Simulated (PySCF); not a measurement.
Work out the structure from these simulated measurements.

Formula: C4H8N2.

* UV, strongest line: among the 8 lowest singlet transitions: S4 at 6.39 eV (194 nm, f = 0.539) [TDDFT CAM-B3LYP/def2-SVPD]
* Polarisability: 70.8 au [CAM-B3LYP/def2-SVPD]
* Dipole: 2.15 D [CAM-B3LYP/def2-SVPD]
* Triplet: lowest triplet excitation (Tamm–Dancoff): 4.02 eV [TDA CAM-B3LYP/def2-SVPD]
* 13C NMR: chemical shifts (computed TMS as zero) by class: 128.3 (1 C), 127.0 (1 C), 24.2 (1 C), 14.2 (1 C) ppm [GIAO PBE0/pcSseg-1]
* 1H NMR: chemical shifts (computed TMS as zero) by class: 6.37 (1 H), 6.34 (1 H), 2.11 (3 H), 1.67 (3 H) ppm [GIAO PBE0/pcSseg-1]
* Rotational structure: rotational constants A, B, C: 9.811, 1.840, 1.645 GHz [GFN2-xTB]

The electronic properties come from PySCF, for the isolated species, density fitting. Levels stand in brackets. Isolated species at its GFN2-xTB geometry (one conformer only). NMR classes are plain means over equivalent atoms (diastereotopic ones count apart unless rotation or inversion swaps them), as if these changed places fast.

Task: Propose a structure and show how it fits.

Result: Numbering: `[CH3:1]/[CH:2]=[N:3]\[N:4]=[CH:5]\[CH3:6]`. Its formula, C4H8N2, gives 2 degrees of unsaturation: 0 rings and 2 π bonds in the structure found. 4 carbons fall into 4 classes; from least to most shielded: C=N carbon [C2] (128.3 ppm), C=N carbon [C5] (127.0 ppm), methyl carbon [C6] (24.2 ppm), methyl carbon [C1] (14.2 ppm). Hydrogen classes from least to most shielded: 1 H on a C=N carbon, C5 (6.37 ppm), 1 H on a C=N carbon, C2 (6.34 ppm), 3 H on a methyl carbon, C6 (2.11 ppm), 3 H on a methyl carbon, C1 (1.67 ppm, a mean of values up to 0.6 ppm apart in this geometry). The optimised geometry has point group C1 and is an asymmetric top. Structure: `C/C=N\N=C\C`. Computed isomers that give other values at the same levels: `C=N/N=C\CC` (13C chemical shifts (computed TMS as zero) by class: 129.3 (1 C), 114.0 (1 C), 23.4 (1 C), 14.5 (1 C) ppm); `CN1CCC=N1` (13C chemical shifts (computed TMS as zero) by class: 134.1 (1 C), 53.2 (1 C), 42.3 (1 C), 37.6 (1 C) ppm); `C=C/C(C)=N\N` (13C chemical shifts (computed TMS as zero) by class: 138.6 (1 C), 126.8 (1 C), 121.1 (1 C), 23.4 (1 C) ppm). The assignments are read from this structure; whether some other isomer fits the data as well wasn't checked.

Conformer computed: `[CH3:1]/[CH:2]=[N:3]\[N:4]=[CH:5]\[CH3:6]`: C2–N3–N4–C5 -97°.

Wall time of the runs with 14 atoms in the input: TDDFT CAM-B3LYP/def2-SVPD, 20 s; PBE0/pcSseg-1 NMR shielding (4 runs), 11 to 39 s each. They ran on one thread of various Arm Neoverse and Intel Xeon processors (where recorded). The times give a sense of scale, and aren't a controlled comparison. Some hosts were shared, so the times are rough.
